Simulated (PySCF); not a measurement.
Species: C5H7F.
Structure used (PBE0-D3(BJ)/def2-SVP), in Å, numbered top down from 1:
```xyz
13
C5H7F angstrom
C      2.0376   -0.1127   -0.2674
C      0.7903    0.7003   -0.3663
C     -0.4381    0.2212   -0.2219
C     -1.3032   -0.9294    0.0888
C     -1.8737    0.4489   -0.1730
F     -2.4160    1.1339    0.8682
H      1.8144   -1.1676   -0.0544
H      2.6973    0.2702    0.5289
H      2.6171   -0.0612   -1.2043
H      0.9037    1.7729   -0.5661
H     -1.3247   -1.2680    1.1318
H     -1.4798   -1.7197   -0.6508
H     -2.4364    0.6183   -1.0995
```

All values: CAM-B3LYP/def2-SVPD (PySCF, non-relativistic), on one gas-phase PBE0-D3(BJ)/def2-SVP geometry that isn't relaxed in the solvent. The solvent is an IEF-PCM continuum (Bondi radii, 1.10 Å for H, scaled by 1.2). Only the electrostatic response of the medium enters.

Gas phase at CAM-B3LYP/def2-SVPD: HOMO -8.74 eV, LUMO 0.76 eV, dipole 2.12 D.

Question: What does the continuum do to the energy, the frontier levels and the dipole at CAM-B3LYP/def2-SVPD in cyclohexane and methanol?

Answer: 
```json
{"solvent": "cyclohexane", "ε": "2.017", "E(solvent) − E(gas) (kJ/mol)": "-5.55", "polarisation term (kJ/mol)": "-5.86", "distortion of the solute (kJ/mol)": "0.31", "HOMO (eV)": "-8.68", "LUMO (eV)": "0.82", "dipole (D)": "2.32"}
{"solvent": "methanol", "ε": "32.61", "E(solvent) − E(gas) (kJ/mol)": "-13.50", "polarisation term (kJ/mol)": "-15.40", "distortion of the solute (kJ/mol)": "1.90", "HOMO (eV)": "-8.65", "LUMO (eV)": "0.86", "dipole (D)": "2.62"}
```

Polarisation term: ½ Σ q·V over the induced surface charges. Distortion: the rise of the solute's own energy as its density leaves the gas-phase optimum. From cyclohexane to methanol the lowering changes by a factor 2.43, Onsager's factor (ε − 1)/(2ε + 1) by 2.36 and ε itself by 16.2.

Question: Which radius a makes the point-dipole formula ΔE = −[(ε − 1)/(2ε + 1)]·μ²/a³ give the value in methanol, with the gas-phase dipole?

Answer: μ = 0.833 au and |ΔE| = 0.00514 Eh give a = 2.12 Å; the farthest nucleus lies 2.85 Å from the centroid of the nuclei, so such a sphere wouldn't even hold the nuclei. The formula assumes a rigid point dipole at the centre of a sphere.

Question: Give the dipole vector in the frame of the coordinates (D, pointing from negative to positive charge), gas and methanol.

Answer: Gas (1.34, -1.07, -1.24), solvent (1.63, -1.34, -1.56). Its length changes by +24 % and its direction by 1°.

Question: How does the static polarisability (CAM-B3LYP/def2-SVPD, frozen core, with the continuum's full static response) change?

Answer: 
```csv
medium,isotropic (au),principal values (au),⟨r²⟩ of the electrons (bohr²)
gas,62.4,"47.8, 56.7, 82.8",693.2
cyclohexane,69.7,"53.0, 63.2, 92.9",693.0
methanol,82.5,"64.0, 75.0, 108.6",692.6
```

The isotropic value in methanol is 1.32 times the gas-phase one; no cavity-field correction is applied. ⟨r²⟩ is taken about the centre of nuclear charge.

The run took 18 s on one thread, x86-64 server, shared host. This is the whole response run at CAM-B3LYP/def2-SVPD in methanol, SCF included.
